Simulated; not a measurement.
Input (RI-MP2/aug-cc-pV(T+d)Z):
A basis named .json is the Basis Set Exchange file of that set.

Input:
```yaml
crystal:
  periodic: [false, false, false]
  atoms:
    - {symbol: Si, position_ang: [0.00223457, -0.00101284, 0.09492492]}
    - {symbol: H, position_ang: [0.00260731, 1.28256971, -0.65129472]}
    - {symbol: H, position_ang: [-0.03389125, -1.26838990, -0.67765412]}
basis:
  gaussian:
    orbitals: aug-cc-pV_T+d_Z.json
    fitting: {mean_field: def2-universal-jkfit, correlation: aug-cc-pVTZ-RIFIT.json}
total_charge: -1
magnetization: {spin_polarized: true, initial_magnetization: 1}
correlation: {method: mp2, electrons: outside_noble_gas}
```

Output:

```
Functional definition: HF
integrals: 0.02 GiB planned
164 factors; integrals over basis functions are off by at most 1.1e0 eV
239 factors; integrals over basis functions are off by at most 7.0e-1 eV
mean field: 0.13 GiB planned
mean field evaluation 1: about -7891.3850 eV, gradient 8.3e0 eV
mean field evaluation 2: about -7892.2202 eV, gradient 3.0e0 eV
mean field evaluation 4: about -7892.3566 eV, gradient 4.5e-1 eV
mean field evaluation 8: about -7884.3906 eV, gradient 1.4e1 eV
mean field evaluation 16: about -7887.6426 eV, gradient 6.0e0 eV
mean field evaluation 32: about -7890.4617 eV, gradient 9.0e-1 eV
mean field evaluation 64: about -7889.0495 eV, gradient 4.1e0 eV
mean field -7892.36601544 eV, -290.0391014296 hartree, gradient 3.2e-6 eV, S^2 0.780659; 9 other end points of the search recorded, 0 dependent functions left out
5 core orbitals not correlated
reference -7892.36601544 eV, -290.0391014296 hartree; 4, 3 occupied and 92, 93 virtual orbitals, 239 factors
second order -3.45210867 eV of doubles, -0.00000000 eV of singles
Total energy: -7895.81812411 eV, -290.1659640833 hartree
```

This state (charge -1, doublet) is run at the relaxed geometry of the species with charge 0 and multiplicity 3.
